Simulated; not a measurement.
Job for the program: U-PBE/cc-pV(T+d)Z on Cl2, a point of a bond scan (R = 8.054 Å). Files ending in .json are basis or fitting sets from the Basis Set Exchange.

Input:
```yaml
crystal:
  periodic: [false, false, false]
  atoms:
    - {symbol: Cl, position_ang: [-0.00000000, -0.00000000, -1.00673096]}
    - {symbol: Cl, position_ang: [0.00000000, 0.00000000, 7.04711672]}
basis:
  gaussian:
    orbitals: cc-pV_T+d_Z.json
hamiltonian:
  xc: {name: PBE}
magnetization: {spin_polarized: true, initial_magnetization: 0}
```

**Question.** Give the final energy of this run.

**Answer.** -919.9310 hartree. Its determinant has ⟨S²⟩ = 1.01, a mixture of spin states.

**Question.** How many basis functions does it have, and what does it roughly cost on one machine?

**Answer.** 78 functions; roughly 40 core-seconds.
